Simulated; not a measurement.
Abridged output of a molecular run:

```
Functional definition: HF
1286 factors; integrals over basis functions are off by at most 9.7e-4 eV
mean field evaluation 1: about -6217.3990 eV, gradient 3.7e1 eV
mean field evaluation 2: about -6217.7156 eV, gradient 3.7e1 eV
mean field evaluation 4: about -6221.2207 eV, gradient 4.1e0 eV
mean field evaluation 8: about -6221.2807 eV, gradient 2.4e-1 eV
mean field -6221.28114894 eV, -228.6278652877 hartree, gradient 2.6e-6 eV, S^2 0.000000; 0 other end points of the search recorded, 0 dependent functions left out
5 core orbitals not correlated: weight in the atoms' cores, before any rotation towards them, 1.000 or more for the frozen orbitals, at most 0.000 for the correlated occupied ones
reference -6221.28114894 eV, -228.6278652877 hartree; 13, 13 occupied and 193, 193 virtual orbitals, 1286 factors
second order -23.26411993 eV of doubles, -0.00000000 eV of singles
cycle   1  -23.09692304 eV  change    1.7e-1 eV  update   1.1e-1
cycle   2  -23.67308487 eV  change   -5.8e-1 eV  update   3.3e-2
cycle   3  -23.80617790 eV  change   -1.3e-1 eV  update   1.7e-2
cycle   4  -23.79433935 eV  change    1.2e-2 eV  update   4.9e-3
cycle   5  -23.79451517 eV  change   -1.8e-4 eV  update   2.4e-3
cycle   6  -23.79549194 eV  change   -9.8e-4 eV  update   7.5e-4
cycle   7  -23.79507712 eV  change    4.1e-4 eV  update   3.6e-4
cycle   8  -23.79501320 eV  change    6.4e-5 eV  update   1.1e-4
cycle   9  -23.79506321 eV  change   -5.0e-5 eV  update   5.9e-5
cycle  10  -23.79505126 eV  change    1.2e-5 eV  update   2.2e-5
perturbative correction -1.14928379 eV, -0.0422354004 hartree
Total energy: -6246.22548399 eV, -229.5445526928 hartree
```

Its atoms:

Cartesian coordinates in Å:
```
C -0.176 1.282 1.015
C 0.022 0.413 0.030
C 0.354 0.073 -1.337
C 0.068 -0.901 -0.502
O -0.068 -2.200 -0.329
H -0.457 0.945 2.004
H -0.059 2.345 0.852
H 0.634 0.412 -2.319
H -0.319 -2.369 0.586
```

(1) Which basis set was used?
A. cc-pV(D+d)Z
B. def2-QZVPP
C. def2-TZVPPD
D. def2-TZVPP

(2) Write the keys of the input that set method, charge and spin (a neutral closed shell needs none for the last two).

Answers

(1) D. It gives 211 functions.

(2) 
```yaml
correlation: {method: ccsd_t}
```

Wall-clock time of a run on this molecule (9 atoms): CCSD(T)/def2-TZVPP single point, 92 s. It ran on 2 threads of Arm Neoverse V2. The host was shared, and the program was a development build.
